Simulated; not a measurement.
## TiPd: from a trial structure to a relaxed crystal

The calculation used an electronic-structure code, DFT PBE, scalar-relativistic, plane waves, PAW.

The start puts TiPd on the CuPt (L1_1) structure type (R-3m, No. 166), with Ti in place of Cu, Pd in place of Pt, at a guessed volume.

The final relaxation ran on this input, with the default PAW datasets:

```yaml
crystal:
  lattice:
    - [1.42640925, 0.8235377645, 4.4867350641]
    - [-1.42640925, 0.8235377645, 4.4867350641]
    - [0.0, -1.6470755289, 4.4867350641]
  atoms:
    - { symbol: Ti, position: [0.0, 0.0, 0.0] }
    - { symbol: Pd, position: [0.5, 0.5, 0.5] }
basis:
  ecutwfc: 420
kpoints:
  mp_grid: { grid: [24, 24, 24] }
hamiltonian:
  xc: pbe
scf:
  occupations: { method: gaussian, width: 0.1 }
output:
  forces: true
  stress: true
  eigenvalues: true
relax:
  adjacent_minimum: "off"
  f_tol: 0.01
  max_steps: 80
  cell: { stress_tol: 0.05 }
```

Launched as:

```bash
dft run input.yaml --threads 1 --pin off --max-ram 2560MiB --backend cpu --events-out ev --progress --plain --runs-dir out
```

The run took 5.1 min on 1 thread of AMD EPYC 7R43 64-Core Processor (Zen 3), with other jobs on the host, peak memory 0.98 GiB.

End of the output:

```
SCF converged after 9 iterations
Free energy (F): -9473.248130 eV
Harris-Foulkes:  -9473.248130 eV  (|F-HF|=0.00e0)
Internal energy: -9473.234573 eV  (E = F + TS)
E sigma→0 (E₀):  -9473.241352 eV
Entropy (-TS):   -0.013557 eV (-6.779 meV/atom)
Fermi energy:    16.881178 eV
--- Per-component energies (eV) ---
  E_band       = -321.842535
  E_kinetic    = 786.330518
  E_local      = -2780.268724  (includes V_loc(G=0)·N_el)
  E_nonlocal   = 223.762875
  E_hartree    = 1141.250976
  E_xc         = -266.828888
  E_vxc        = -334.477565  (∫ρ·V_xc dr)
  E_paw        = -4797.256850  (= ΣΔE_a)
  E_vpaw       = -499.691911  (= ΣTr[D̂ρ^β])
  E_aug_tail   = 0.000321  (compensation charges beyond the density's cutoff)
  E_ewald      = -3780.224801
  E_smearing   = -0.013557  (= −TS)
  E_closure    = 0.000000  (closes the sum)
  Σ components = -9473.248130   (vs F -9473.248130, Δ=0.00e0)
--- Forces (eV/Å), atoms counted from 1 ---
  atom   1  Ti     0.00000000     0.00000000     0.00000000
  atom   2  Pd     0.00000000     0.00000000     0.00000000
  max |Σ_I F_I| component: 8.41e-29 eV/Å
--- Stress (GPa, compression-positive) ---
       -0.007049       0.000000       0.000000
        0.000000      -0.007049       0.000000
        0.000000       0.000000       0.003699
  P = ⅓ Tr σ = -0.0035 GPa (-0.035 kbar)
--- Relaxed structure (4 steps of the walk, 3 accepted, 1 SCFs on fresh bases) ---
  F+E_penalty+E_count = -9473.24813014 eV   max|allowed force component| = 4.207e-29 eV/Å   (the final SCF, on the basis selected at the relaxed cell)
  cell:  # Å, volume = 31.8705 Å³
    - [1.443370, 0.833330, 4.416148]
    - [-1.443370, 0.833330, 4.416148]
    - [0.000000, -1.666660, 4.416148]
  atoms:
    - { symbol: Ti, position: [0.000000, 0.000000, 0.000000] }
    - { symbol: Pd, position: [0.500000, 0.500000, 0.500000] }
```

Total energies depend on the potentials used, so only differences within one code and one set of settings carry meaning.

The result has space group R-3m (No. 166). Ti is coordinated by 6 Pd at 2.77 Å and 6 Ti at 2.89 Å; around Pd lie 6 Ti at 2.77 Å and 6 Pd at 2.89 Å.

Against the elements it lies at -0.36 eV/atom. The zero of energy is the elements' standard structures at the same level; no fitted shifts are applied.


Symmetry constrained the relaxation, so the result can be a saddle point.